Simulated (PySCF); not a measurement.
PySCF input (TPSSh/def2-TZVPD):

```python
from pyscf import gto, scf, dft

mol = gto.M(
    atom='''
    C    -0.01016492   -0.27994848    1.26025238
    N     0.02752705    0.54107075    0.00175175
    C    -0.01788448   -0.27138968   -1.26203737
    H     0.84891463   -0.94534137    1.26048731
    H     0.02659022    0.38821117    2.11682979
    H    -0.93230591   -0.85474018    1.26624623
    H     0.87379519    1.11491211    0.00110891
    H     0.84116373   -0.93674781   -1.27204628
    H     0.01364080    0.40256842   -2.11426959
    H    -0.94005682   -0.84614662   -1.26628736
    H    -0.75613474    1.19781794    0.00637869
    ''',
    basis='def2-tzvpd',
    charge=1,
    spin=0,
    verbose=4,
)

mf = dft.RKS(mol, xc='tpssh').density_fit(auxbasis='def2-universal-jkfit')
mf.grids.level = 3
mf.conv_tol = 1e-9
mf.max_cycle = 100
mf.max_memory = 1500
mf.kernel()
if not mf.converged:
    mf = mf.newton()
    mf.kernel(mf.make_rdm1())
mf.analyze()
```

Part of the output, from SCF convergence to orbital 107 (the basis has 183 functions; the remaining orbitals, populations, charges and dipole follow):

```
Extra cycle  E= -135.594779719235  delta_E= -2.09e-11  |g|= 9.15e-06  |ddm|= 2.75e-05
converged SCF energy = -135.594779719235
**** SCF Summaries ****
Total Energy =                        -135.594779719235362
Nuclear Repulsion Energy =              91.013129857498527
One-electron Energy =                 -354.785866135703827
Two-electron Energy =                  128.177956558969953
Two-electron Coulomb Energy =          148.722197151155115
DFT Exchange-Correlation Energy =      -20.544240592185158
HOMO-LUMO gap [eV] =                    10.661788328297652
**** MO energy ****
MO #1   energy= -14.576978038071   occ= 2
MO #2   energy= -10.3597659313594  occ= 2
MO #3   energy= -10.3597630549612  occ= 2
MO #4   energy= -1.18955770363984  occ= 2
MO #5   energy= -0.924681200610799 occ= 2
MO #6   energy= -0.881033885452588 occ= 2
MO #7   energy= -0.779950174373319 occ= 2
MO #8   energy= -0.713324238132088 occ= 2
MO #9   energy= -0.670114242967806 occ= 2
MO #10  energy= -0.605519977979216 occ= 2
MO #11  energy= -0.598952533037528 occ= 2
MO #12  energy= -0.59151926234747  occ= 2
MO #13  energy= -0.586627464078704 occ= 2
MO #14  energy= -0.194813966579481 occ= 0
MO #15  energy= -0.139164582645794 occ= 0
MO #16  energy= -0.134858194966368 occ= 0
MO #17  energy= -0.125707054419026 occ= 0
MO #18  energy= -0.111084774295504 occ= 0
MO #19  energy= -0.093964603289865 occ= 0
MO #20  energy= -0.0875229467075648 occ= 0
MO #21  energy= -0.0776651139810194 occ= 0
MO #22  energy= -0.0504041272397762 occ= 0
MO #23  energy= -0.0406499793840707 occ= 0
MO #24  energy= -0.0384524436440013 occ= 0
MO #25  energy= -0.0359822123285602 occ= 0
MO #26  energy= -0.0303058411214441 occ= 0
MO #27  energy= -0.00992639744319285 occ= 0
MO #28  energy= -0.00957954397526969 occ= 0
MO #29  energy= 0.00599953180383525 occ= 0
MO #30  energy= 0.025792032655243  occ= 0
MO #31  energy= 0.0357345912383955 occ= 0
MO #32  energy= 0.0558531680030596 occ= 0
MO #33  energy= 0.0714164766291929 occ= 0
MO #34  energy= 0.075323944019908  occ= 0
MO #35  energy= 0.0848413405548013 occ= 0
MO #36  energy= 0.10080178128977   occ= 0
MO #37  energy= 0.111411693632111  occ= 0
MO #38  energy= 0.11151020076882   occ= 0
MO #39  energy= 0.117579716721953  occ= 0
MO #40  energy= 0.123810032008656  occ= 0
MO #41  energy= 0.124753223790694  occ= 0
MO #42  energy= 0.130778456655705  occ= 0
MO #43  energy= 0.140781352157966  occ= 0
MO #44  energy= 0.160563052552239  occ= 0
MO #45  energy= 0.161734469797322  occ= 0
MO #46  energy= 0.173223235219406  occ= 0
MO #47  energy= 0.18296606732862   occ= 0
MO #48  energy= 0.195216523116398  occ= 0
MO #49  energy= 0.202344906858279  occ= 0
MO #50  energy= 0.211796217029905  occ= 0
MO #51  energy= 0.232546281511754  occ= 0
MO #52  energy= 0.242067497357973  occ= 0
MO #53  energy= 0.244619595552691  occ= 0
MO #54  energy= 0.253669622593432  occ= 0
MO #55  energy= 0.260635337856524  occ= 0
MO #56  energy= 0.264264222301819  occ= 0
MO #57  energy= 0.265552973468214  occ= 0
MO #58  energy= 0.271163670494288  occ= 0
MO #59  energy= 0.301512155039381  occ= 0
MO #60  energy= 0.306655544422265  occ= 0
MO #61  energy= 0.3094032354984    occ= 0
MO #62  energy= 0.316154797167227  occ= 0
MO #63  energy= 0.321949451320672  occ= 0
MO #64  energy= 0.358810970357237  occ= 0
MO #65  energy= 0.390215895875037  occ= 0
MO #66  energy= 0.403519757431851  occ= 0
MO #67  energy= 0.418481160509775  occ= 0
MO #68  energy= 0.431273179984811  occ= 0
MO #69  energy= 0.464820534203094  occ= 0
MO #70  energy= 0.468251296642276  occ= 0
MO #71  energy= 0.489956913590372  occ= 0
MO #72  energy= 0.502047522628036  occ= 0
MO #73  energy= 0.519128770741365  occ= 0
MO #74  energy= 0.522315913276541  occ= 0
MO #75  energy= 0.533285488850862  occ= 0
MO #76  energy= 0.542269920598578  occ= 0
MO #77  energy= 0.562090067047241  occ= 0
MO #78  energy= 0.56288266567369   occ= 0
MO #79  energy= 0.562945309176446  occ= 0
MO #80  energy= 0.582406009187097  occ= 0
MO #81  energy= 0.609369857010347  occ= 0
MO #82  energy= 0.674305508860133  occ= 0
MO #83  energy= 0.708344165623436  occ= 0
MO #84  energy= 0.723712634191072  occ= 0
MO #85  energy= 0.740054488946493  occ= 0
MO #86  energy= 0.753417061548169  occ= 0
MO #87  energy= 0.770035561667523  occ= 0
MO #88  energy= 0.799204452793594  occ= 0
MO #89  energy= 0.914357118831656  occ= 0
MO #90  energy= 0.963276323200627  occ= 0
MO #91  energy= 0.968416584521535  occ= 0
MO #92  energy= 0.984233456141095  occ= 0
MO #93  energy= 1.00801152699672   occ= 0
MO #94  energy= 1.04204841975153   occ= 0
MO #95  energy= 1.04954288312971   occ= 0
MO #96  energy= 1.18098785544621   occ= 0
MO #97  energy= 1.21693211284756   occ= 0
MO #98  energy= 1.24655901878647   occ= 0
MO #99  energy= 1.35499333743361   occ= 0
MO #100 energy= 1.43715367145946   occ= 0
MO #101 energy= 1.44457763520663   occ= 0
MO #102 energy= 1.48499313054014   occ= 0
MO #103 energy= 1.52366043907871   occ= 0
MO #104 energy= 1.5614434358125    occ= 0
MO #105 energy= 1.56825877983235   occ= 0
MO #106 energy= 1.59612568151166   occ= 0
MO #107 energy= 1.62776406407211   occ= 0
```
